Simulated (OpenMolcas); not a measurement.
# A workflow on HF (SMILES F)

We compute the energy (HF/pcseg-0), then a single-point energy (FCI/pcseg-0) of HF. 

Program for the calculation: OpenMolcas 26.06.

1 further run of the same task is left out (set aside as unsound or not needed).

## (1) The system as given

HF: 2 atoms, total charge 0, spin state singlet. SMILES: `F`. The F1–H2 distance was set to 1.840 Å, away from the relaxed value.

## (2) The energy at HF/pcseg-0 (run 1)

Input file step1.inp:

```
* FH Hartree-Fock
>>> EXPORT MOLCAS_PRINT=2
&GATEWAY
BasLib=$CurrDir
Coord
2
angstrom
F       -1.169981       0.433793      -0.589190
H        0.390000      -0.144600       0.196400
Basis=pcseg-0
Group=NoSym
&SEWARD
&SCF
PrOrbitals=1 1
```

The basis set pcseg-0 is read from a file made from the Basis Set Exchange's data (not shown).

Launch:

```sh
$ export MOLCAS_MEM=1860
$ pymolcas step1.inp > step1.log
```

Output:

```text
--- Start Module: gateway ---

                                              &GATEWAY

                       available to each process: 1.9 GB of memory, 1 thread

 Basis Set     1 Label: F.PCSEG-0
 Basis set is read from library:.
 basistype.tbl is not found

 Basis Set     2 Label: H.PCSEG-0
 Basis set is read from library:.
 basistype.tbl is not found

++    Symmetry information:
      ---------------------

                    Character Table for C1

                             E
                    a        1  x, y, xy, Rz, z, xz, Ry, yz, Rx, I
--

++    Basis set information:
      ----------------------

      Basis set label: F.PCSEG-0.........

      Electronic valence basis set:
      ------------------
      Associated Effective Charge   9.000000 au
      Associated Actual Charge      9.000000 au
      Nuclear Model: Point charge

      Shell  nPrim  nBasis  Cartesian Spherical Contaminant
         s       6       3        X
         p       3       2        X

      Basis set label: H.PCSEG-0.........

      Electronic valence basis set:
      ------------------
      Associated Effective Charge   1.000000 au
      Associated Actual Charge      1.000000 au
      Nuclear Model: Point charge

      Shell  nPrim  nBasis  Cartesian Spherical Contaminant
         s       3       2        X
--

++    Molecular structure info:
      -------------------------

                    ************************************************
                    **** Cartesian Coordinates / bohr, angstrom ****
                    ************************************************

     Center  Label                x              y              z                     x              y              z
        1      F1              -2.210944       0.819750      -1.113408             -1.169981       0.433793      -0.589190
        2      H2               0.736993      -0.273254       0.371142              0.390000      -0.144600       0.196400
--

            Nuclear Potential Energy              2.58850792 au

--- Stop Module: gateway /rc=_RC_ALL_IS_WELL_ ---

--- Start Module: seward ---

                                              &SEWARD

                       available to each process: 1.9 GB of memory, 1 thread

               SEWARD will generate:
                  Multipole Moment integrals up to order  2
                  Kinetic Energy integrals
                  Nuclear Attraction integrals (point charge)
                  One-Electron Hamiltonian integrals
                  Velocity integrals
                  Orbital angular momentum around ( -2.0624   0.7647  -1.0386 )
                  Velocity quadrupole around ( -2.0624   0.7647  -1.0386 )
                  Two-Electron Repulsion integrals

                   Integrals are discarded if absolute value <: 1.00E-14
                   Integral cutoff threshold is set to       <: 1.00E-16

            Nuclear Potential Energy              2.58850792 au

      Basis set specifications :
      Symmetry species         a
      Basis functions           11

--- Stop Module: seward /rc=_RC_ALL_IS_WELL_ ---

--- Start Module: scf ---

                                                &SCF

                       available to each process: 1.9 GB of memory, 1 thread

++    Input section:
      --------------

      Header of the integral files:

      Cartesian coordinates in angstrom:
      -----------------------------------------------------
      No.  Label        X            Y            Z
      -----------------------------------------------------
       1   F1        -1.16998100   0.43379300  -0.58919000
       2   H2         0.39000000  -0.14460000   0.19640000
      -----------------------------------------------------
      Nuclear repulsion energy =    2.58850792
--

++    Orbital specifications:
      -----------------------

      Symmetry species               1
                                     a
      Frozen orbitals                0
      Occupied orbitals              5
      Secondary orbitals             6
      Deleted orbitals               0
      Total number of orbitals      11
      Number of basis functions     11
--

      Molecular charge                           0.000

++    Optimization specifications:
      ----------------------------

      SCF Algorithm: Conventional
      Minimized density differences are used
      Number of density matrices in core                 5
      Maximum number of NDDO SCF iterations            400
      Maximum number of HF SCF iterations              400
      Threshold for SCF energy change             1.00E-09
      Threshold for density matrix                1.00E-04
      Threshold for Fock matrix                   1.50E-04
      Threshold for linear dependence             1.00E-09
      Threshold at which DIIS is turned on        1.50E-01
      Maximum depth in the DIIS procedure                5
      Maximum depth in the BFGS Hessian update          30
      Threshold at which QNR/C2DIIS is turned on  7.50E-02
      Threshold for Norm(delta) (QNR/C2DIIS)      1.00E-03
      All orbitals punched on: SCFORB
--

      Input vectors read from INPORB
      Orbital file label: *Guess orbitals

++ Convergence information
                                   SCF        iterations: Energy and convergence statistics

Iter     Tot. SCF        One-elec.       Two-elec.     Energy      Max Dij or  Max Fij      DNorm      TNorm      AccCon     Time
         Energy          Energy          Energy        Change      Delta Norm                                                in Sec.
   1   -99.341432473  -149.129312055    47.199371661   0.00E+00    8.48E-01*   2.04E-01*    4.01E+00   3.08E+01   None         0.
   2   -99.367951213  -142.162131610    40.205672476  -2.65E-02*   3.94E-02*   1.44E-01*    1.37E+00   2.85E+01   EDIIS        0.
   3   -99.495262828  -146.004717038    43.920946289  -1.27E-01*   6.12E-02*   2.21E-02*    2.33E-01   2.98E+01   c2DIIS       0.
   4   -99.498605255  -145.393091440    43.305978263  -3.34E-03*   8.57E-03*   1.21E-02*    3.80E-02   2.96E+01   QNRc2DIIS    0.
   5   -99.498795374  -145.553780519    43.466477223  -1.90E-04*   7.76E-03*   5.89E-03*    6.31E-03   2.96E+01   QNRc2DIIS    0.
   6   -99.498909729  -145.459693826    43.372276175  -1.14E-04*   1.39E-03*   7.80E-04*    1.64E-03   2.96E+01   QNRc2DIIS    0.
   7   -99.498911827  -145.450400221    43.362980473  -2.10E-06*   1.92E-05    1.67E-05     1.05E-04   2.96E+01   QNRc2DIIS    0.
   8   -99.498911828  -145.450439456    43.363019707  -9.95E-10    2.45E-06    1.22E-06     1.05E-05   2.96E+01   QNRc2DIIS    0.

       Convergence after   8 Iterations
--

 *****************************************************************************************************************************
 *                                             SCF/KS-DFT Program, Final results                                             *
 *                                                       Final Results                                                       *
 *****************************************************************************************************************************

::    Total SCF energy                                -99.4989118280
      One-electron energy                            -145.4504394561
      Two-electron energy                              43.3630197068
      Nuclear repulsion energy                          2.5885079213
      Kinetic energy (interpolated)                    99.2570991102
      Virial theorem                                    1.0024362259
      Total spin, S(S+1)                                0.0000000000
      Total spin, S                                     0.0000000000
      Max non-diagonal density matrix element           0.0000037954
      Max non-diagonal Fock matrix element              0.0000005119

      All orbitals with orbital energies smaller than  E(LUMO)+0.5 are printed

++    Molecular orbitals:
      -------------------

      Title: SCF orbitals

      Molecular orbitals for symmetry species 1: a

          Orbital            1         2         3         4         5         6
          Energy          -26.2560   -1.4493   -0.5820   -0.5820   -0.4930   -0.0525
          Occ. No.          2.0000    2.0000    2.0000    2.0000    2.0000    0.0000

--

++    Molecular charges:
      ------------------

      Mulliken charges per centre and basis function type
      ---------------------------------------------------

                F1      H2
      1s       3.9955  0.6949
      2px      1.5037  0.0000
      2pz      1.8741  0.0000
      2py      1.9318  0.0000
      Total    9.3051  0.6949

      N-E     -0.3051  0.3051

      Total electronic charge=   10.000000

      Total            charge=   -0.000000
--

++    Molecular properties:
      ---------------------

      Charge (e):
                      =   -0.0000
      Dipole Moment (debye):
      Origin of the operator (angstrom)=   -1.0914    0.4047   -0.5496
                   X=  2.5624E+00               Y= -9.5004E-01               Z=  1.2904E+00           Total=  3.0221E+00
      Quadrupole Moment (debye*angstrom):
      Origin of the operator (angstrom)=   -1.0914    0.4047   -0.5496
                  XX= -1.7006E+00              XY= -1.5873E+00              XZ=  2.1560E+00              YY= -5.3932E+00
                  YZ= -7.9936E-01              ZZ= -4.8960E+00
      In traceless form (debye*angstrom)
                  XX=  3.4440E+00              XY= -2.3810E+00              XZ=  3.2339E+00              YY= -2.0949E+00
                  YZ= -1.1990E+00              ZZ= -1.3491E+00
--

--- Stop Module: scf /rc=_RC_ALL_IS_WELL_ ---

.##################.
.# Happy landing! #.
.##################.

    Timing: Wall=1.26 User=0.94 System=0.31
```

Run time: 1.5 s. Hardware: 1 thread of Arm Neoverse V1, shared host; peak memory 0.37 GiB.

(Part 1 of 2 ends here.)
